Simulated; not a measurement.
Rock-salt HfN: cohesive energy by level of theory

No measured value is used here.

| level (code) | value (eV/atom) | cell (Å³/atom) |
|---|---|---|
| LDA | 8.79 | 11.15 |
| PBE | 7.50 | 11.76 |
| r²SCAN | [?] | 11.58 |
| r²SCANh | 7.31 | 11.54 |

Question: Some entries are withheld; supply them.

Answer: 
- r²SCAN, value (eV/atom): 7.45

Free atoms are spin-polarised, in the lowest state found; at levels without +SOC their spin–orbit coupling is left out.  Density-functional levels without +SOC have no spin–orbit coupling, which shifts binding energies of heavy elements. r²SCANh: the free atom's electronic state is in doubt. Each level is taken at its own relaxed cell. Cutoffs and k meshes differ between the levels. The program's density-functional and Hartree–Fock values are scalar-relativistic unless marked +SOC, with PAW data made under PBE.
